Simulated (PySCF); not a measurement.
**C4H9S− (SMILES CC(C)(C)[S-]) at 6 levels**

Wanted: a comparison of 6 runs (HF/STO-3G, HF/3-21G, HF/def2-SVP, B3LYP/6-31G*, BP86/cc-pVDZ, PBE0/pcseg-1) of C4H9S−. The job is set up through a Python script.

The calculation is run with PySCF 2.14.0.

### 1 The molecule

The species is C4H9S− (14 atoms), meant as a singlet with charge -1. As SMILES, `CC(C)(C)[S-]`. The coordinates come from a GFN2-xTB relaxation.

Bond lengths: C1–C2 1.531 Å, C2–C3 1.531 Å, C2–C4 1.532 Å, C2–S5 1.819 Å, C1–H6 1.089 Å, C1–H7 1.089 Å, C1–H8 1.096 Å, C3–H9 1.089 Å, C3–H10 1.089 Å, C3–H11 1.096 Å, C4–H12 1.096 Å, C4–H13 1.089 Å, C4–H14 1.089 Å. Some angles: C1–C2–C3 109.3°, C1–C2–C4 109.3°, C1–C2–S5 109.6°, C3–C2–C4 109.3°, C3–C2–S5 109.6°, C4–C2–S5 109.6°, C2–C1–H6 109.8°, C2–C1–H7 109.8°, C2–C1–H8 111.4°, C2–C3–H9 109.8°.

### 2 Energy and forces at HF/STO-3G (run 1)

The input, job.py:

```python
from pyscf import gto

system = gto.Mole()
system.atom = '''
C     -1.331440     0.506130     0.259960
C      0.121470     0.317270    -0.185320
C      0.999920     0.072540     1.043960
C      0.211700    -0.891210    -1.122120
S      0.692130     1.809360    -1.055970
H     -1.405390     1.371250     0.917580
H     -1.962420     0.689320    -0.608930
H     -1.705800    -0.376780     0.791270
H      0.951270     0.933450     1.709600
H      2.036990    -0.056150     0.736670
H      0.679910    -0.819950     1.594310
H     -0.126850    -1.808330    -0.626190
H      1.241300    -1.027030    -1.450080
H     -0.402790    -0.719880    -2.004730
'''
system.charge = -1
system.basis = 'sto-3g'
system.max_memory = 1860
system.verbose = 4
system.build()

mf = system.RHF()
mf.conv_tol = 1e-10
mf.kernel()
if not mf.converged:
    mf = mf.newton().run(mf.mo_coeff, mf.mo_occ)

energy = mf.e_tot
print(f'total energy: {energy:.8f} hartree')
grad = mf.nuc_grad_method().kernel()
mf.analyze()
```

The run is started by

```console
OMP_NUM_THREADS=1 python job.py
```

Log:

```text
PySCF version 2.14.0

[... 81 lines left out ...]
Nuclear Repulsion Energy =             233.702660657556038
[... 7 lines left out ...]
MO #2   energy= -10.828190337046   occ= 2
[... 5 lines left out ...]
MO #8   energy= -5.69353927700574  occ= 2
[... 5 lines left out ...]
MO #14  energy= -0.425621685378779 occ= 2
[... 5 lines left out ...]
MO #20  energy= -0.292466676323184 occ= 2
[... 5 lines left out ...]
MO #26  energy= 0.788152266441521  occ= 0
[... 5 lines left out ...]
MO #32  energy= 0.940190218482676  occ= 0
[... 5 lines left out ...]
MO #38  energy= 1.02582325503942   occ= 0
[... 56 lines left out ...]
WARN: System has nonzero charge -1; the dipole moment is origin-dependent.
Location of origin: [0. 0. 0.]

Dipole moment(X, Y, Z, Debye): -2.42573, -6.34244,  3.70203
```

It took 5.1 s on 1 thread of Intel Xeon at 2.50GHz (Skylake/Cascade Lake), shared host; peak memory 0.12 GiB.

### 3 Energy and forces at HF/3-21G (run 2)

The input, calc.py:

```python
from pyscf import gto

system = gto.M(
    atom='''
C     -1.331440     0.506130     0.259960
C      0.121470     0.317270    -0.185320
C      0.999920     0.072540     1.043960
C      0.211700    -0.891210    -1.122120
S      0.692130     1.809360    -1.055970
H     -1.405390     1.371250     0.917580
H     -1.962420     0.689320    -0.608930
H     -1.705800    -0.376780     0.791270
H      0.951270     0.933450     1.709600
H      2.036990    -0.056150     0.736670
H      0.679910    -0.819950     1.594310
H     -0.126850    -1.808330    -0.626190
H      1.241300    -1.027030    -1.450080
H     -0.402790    -0.719880    -2.004730
''',
    basis='3-21g',
    charge=-1,
    max_memory=1860,
    verbose=4,
)

mf = system.RHF()
mf.conv_tol = 1e-10
mf.kernel()
if not mf.converged:
    mf = mf.newton().run(mf.mo_coeff, mf.mo_occ)

e_final = mf.e_tot
print(f'total energy: {e_final:.8f} hartree')
grad = mf.nuc_grad_method().kernel()
dip = mf.dip_moment()
pop, q = mf.mulliken_pop()
```

The run is started by

```console
OMP_NUM_THREADS=1 python calc.py
```

Log:

```text
PySCF version 2.14.0

[... 68 lines left out ...]
converged SCF energy = -551.424850271462
total energy: -551.42485027 hartree
[... 12 lines left out ...]
WARN: System has nonzero charge -1; the dipole moment is origin-dependent.
[... 2 lines left out ...]
Dipole moment(X, Y, Z, Debye): -2.83980, -7.42497,  4.33405
[... 82 lines left out ...]
charge of   13H =      0.18052
```

Wall time 5.4 s (1 thread of Intel Xeon at 2.50GHz (Skylake/Cascade Lake), shared host); peak memory 0.14 GiB.

Runs 3 to 5 aren't shown in full; the table further down has their settings and results.

### 4 Energy and gradient at PBE0/pcseg-1 (run 6)

The input, run.py:

```python
import pyscf.grad
from pyscf import gto, dft

system = gto.Mole()
system.atom = '''
C     -2.516057     0.956447     0.491253
C      0.229545     0.599553    -0.350204
C      1.889575     0.137081     1.972798
C      0.400055    -1.684143    -2.120499
S      1.307936     3.419195    -1.995494
H     -2.655802     2.591287     1.733975
H     -3.708436     1.302626    -1.150711
H     -3.223495    -0.712011     1.495284
H      1.797640     1.763965     3.230676
H      3.849353    -0.106108     1.392105
H      1.284844    -1.549481     3.012809
H     -0.239712    -3.417248    -1.183328
H      2.345717    -1.940805    -2.740254
H     -0.761163    -1.360376    -3.788391
'''
system.unit = 'bohr'
system.verbose = 4
system.spin = 0
system.basis = 'pcseg-1'
system.max_memory = 1860
system.charge = -1
system.build()

ks = dft.RKS(system, xc='pbe0')
ks.conv_tol = 1e-10
ks.grids.level = 5
ks.kernel()
if not ks.converged:
    ks = ks.newton().run(ks.mo_coeff, ks.mo_occ)

etot = ks.e_tot
print('Final energy', etot)
grad = ks.Gradients().kernel()
dip = ks.dip_moment()
pop, q = ks.mulliken_pop()
```

The run is started by

```console
OMP_NUM_THREADS=1 python run.py
```

Log:

```text
PySCF version 2.14.0

[... 81 lines left out ...]
converged SCF energy = -555.683064285616
Final energy -555.6830642856162
[... 13 lines left out ...]
WARN: System has nonzero charge -1; the dipole moment is origin-dependent.
[... 2 lines left out ...]
Dipole moment(X, Y, Z, Debye): -2.73392, -7.14909,  4.17269
[... 134 lines left out ...]
charge of   13H =      0.08694
```

It took 2.5 min on 1 thread of Intel Xeon at 2.50GHz (Skylake/Cascade Lake), shared host; peak memory 1.3 GiB.

### 5 The series

| run | level | Cartesian functions | integration grid | energy (Eh) | HOMO energy (eV) | LUMO energy (eV) | HOMO–LUMO gap (eV) | wall time |
| --- | --- | --- | --- | --- | --- | --- | --- | --- |
| 1 | HF/STO-3G | no | – | -547.848575 | 4.06 | 21.45 | 17.39 | 5.1 s |
| 2 | HF/3-21G | no | – | -551.424850 | -1.84 | 11.14 | 12.98 | 5.4 s |
| 3 | HF/def2-SVP | no | – | -553.995848 | -1.77 | 8.74 | 10.51 | 45 s |
| 4 | B3LYP/6-31G* (Cartesian functions) | yes | 5 | -556.059156 | 0.97 | 6.61 | 5.64 | 1.7 min |
| 5 | BP86/cc-pVDZ | no | 5 | -556.093228 | 1.77 | 5.15 | 3.38 | 2.6 min |
| 6 | PBE0/pcseg-1 | no | 5 | -555.683064 | 0.26 | 5.42 | 5.17 | 2.5 min |

### 6 Results

| quantity | value |
| --- | --- |
| run 6: total energy | -555.68306 Eh |
| run 6: HOMO energy | 0.26 eV |
| run 6: LUMO energy | 5.42 eV |
| run 6: HOMO–LUMO gap (to an unbound level, set by the basis) | 5.17 eV |
| run 6: largest force on an atom | 0.570 eV/Å |

What this shows: The HOMO–LUMO gap runs from 3.38 eV (BP86/cc-pVDZ) to 17.39 eV (HF/STO-3G). The two ends differ in method and basis. The empty levels of an anion lie above zero and hang on the basis. Totals of different functionals can't be ranked against each other. In runs 1, 4, 5, 6 the HOMO lies above zero, so the outermost electron may be held by the basis alone. In run 1 the basis is minimal, so the values are rough. All runs together took 7.6 min, the longest 2.6 min.
